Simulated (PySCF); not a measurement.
Molecule: `C1CC2(C1)CC2`, C₆H₁₀.

Numbering as in the mapped SMILES `[CH2:1]1[CH2:2][C:3]2([CH2:4]1)[CH2:5][CH2:6]2` (H(Xn): hydrogen on atom n).

Geometry PBE0-D3(BJ)/def2-SVP throughout; GIAO in PySCF 2.14.0 with density-fitted response routines, gas phase, one conformer, non-relativistic; equivalent atoms averaged; basis pcSseg-1.

(1) How do the absolute shieldings σ depend on the functional? (ppm; last column core-seconds on 1 thread of an Arm Neoverse V1, shared host; the GGAs took longer than the global hybrids here, which isn't the general rule, and the cause wasn't traced)

(2) Which nucleus moves most, in ppm?

Results:

(1) 
```csv
functional,kind,C2/C4,C1,C3,C5/C6,H(C1),H(C2)/H(C4),H(C5)/H(C6),core-s
HF,Hartree–Fock,161.7,174.1,178.7,180.7,29.81,29.84,31.39,6.8
LDA,LDA,147.3,163.5,158.7,163.8,28.80,28.78,30.40,17
PBE,GGA,145.7,160.7,158.6,163.5,29.18,29.17,30.79,21
BLYP,GGA,139.7,155.1,153.2,158.5,29.34,29.34,30.96,23
BP86,GGA,145.4,160.2,158.2,163.5,29.25,29.24,30.86,23
OPBE,GGA,152.0,165.3,164.7,169.1,29.22,29.21,30.80,24
KT2,GGA,147.8,162.8,161.6,167.5,29.09,29.05,30.80,22
KT3,GGA,146.8,161.0,160.8,166.5,29.26,29.23,30.92,21
B97-D,GGA,144.4,158.6,158.2,163.4,29.38,29.38,31.01,21
B3LYP,global hybrid,145.3,159.9,159.1,163.9,29.40,29.41,31.00,13
PBE0,global hybrid,151.8,166.0,165.3,169.6,29.30,29.30,30.89,19
mPW1PW91,global hybrid,151.0,164.8,164.6,168.8,29.35,29.35,30.94,13
WP04,global hybrid,137.6,150.2,149.8,157.7,29.69,29.70,31.18,13
B97-2,global hybrid,150.8,164.4,164.6,169.0,29.40,29.40,30.99,14
BHandHLYP,global hybrid,151.9,165.8,166.7,170.6,29.50,29.52,31.09,13
CAM-B3LYP,range-separated hybrid,150.1,164.4,163.7,168.1,29.38,29.39,30.94,18
wB97X-D,range-separated hybrid,152.8,166.3,166.3,170.2,29.45,29.46,31.00,17
LC-wPBE,range-separated hybrid,159.1,171.8,171.6,175.0,29.45,29.46,30.91,26
```

(2) C3 (three-membered-ring carbon): from 149.8 ppm with WP04 to 178.7 ppm with HF. The smallest spread is 0.99 ppm, at H(C5)/H(C6). Proton shifts span only some 12 ppm, so a few tenths of a ppm matter as much there as several ppm in carbon.
